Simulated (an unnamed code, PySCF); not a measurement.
Molecule: CHO, net charge 0, doublet state. It need not be the lowest isomer of its formula. 
Structure (B3LYP-D3(BJ)/def2-TZVP (unnamed code) minimum search):
```
C
O 1 1.1718
H 1 1.1249 2 124.43
```
Charge 0, spin multiplicity 2.


Wanted: enthalpy of formation at 298 K (from the atomisation energy, B3LYP-D3(BJ)/def2-TZVP harmonic zero-point and thermal terms from PySCF, and the atoms' enthalpies of formation in the G2/97 table; no spin-orbit terms, and no core term in the frozen-core levels), in eV. Correlated levels leave the core frozen unless marked. UHF or UKS for open shells. No spin-orbit coupling. No relativistic terms. FCI takes restricted orbitals. The coupled-cluster limit lacks core correlation, which all-electron functionals hold. Basis-set limits of correlation are two-point, X^-3; Hartree-Fock from the larger set. [CCSD(T)-MP2]/basis is that difference in the basis named.

```tsv
level	program	enthalpy of formation at 298 K (eV)	minus last row
HF-D4/def2-TZVPD	PySCF + dftd4	4.55	4.09
PBE-D4/def2-TZVPD	unnamed code + dftd4	-0.27	-0.73
PBE0/def2-QZVPP	unnamed code	0.36	-0.10
BHLYP-D3(BJ)/def2-TZVPD	unnamed code + dftd3	1.17	0.71
r2SCANh/def2-TZVPD	unnamed code	0.50	0.04
LC-wPBE/def2-TZVPD	unnamed code	0.36	-0.10
MP2/6-31G	unnamed code	2.70	2.24
MP2/aug-cc-pVTZ	unnamed code	0.29	-0.17
SCS-MP2/def2-TZVPPD	unnamed code	0.53	0.07
SCS-MP2/cc-pVQZ	unnamed code	0.31	-0.15
SCS-MP2/def2-QZVPP	unnamed code	0.31	-0.15
SCS-MP2/def2-QZVPPD	unnamed code	0.30	-0.16
CCSD/6-31G*	unnamed code	1.73	1.27
CCSD/CBS(aug-cc-pVTZ,aug-cc-pVQZ)	unnamed code	0.82	0.36
CCSD(T)/6-31G*	unnamed code	1.51	1.05
CCSD(T)/cc-pwCVTZ	unnamed code	0.81	0.35
FCI/STO-3G	unnamed code	2.26	1.80
RI-MP2/CBS(aug-cc-pVTZ,aug-cc-pVQZ)+[CCSD(T)-MP2]/aug-cc-pVDZ	unnamed code	0.49	0.03
RI-MP2/CBS(cc-pVTZ,cc-pVQZ)+[CCSD(T)-MP2]/cc-pVDZ	unnamed code	0.42	-0.04
RI-MP2/CBS(aug-cc-pVTZ,aug-cc-pVQZ)+[CCSD(T)-MP2]/aug-cc-pVQZ	unnamed code	0.46	0.00
CCSD(T)/CBS(aug-cc-pVTZ,aug-cc-pVQZ)	unnamed code	0.46	0.00
```
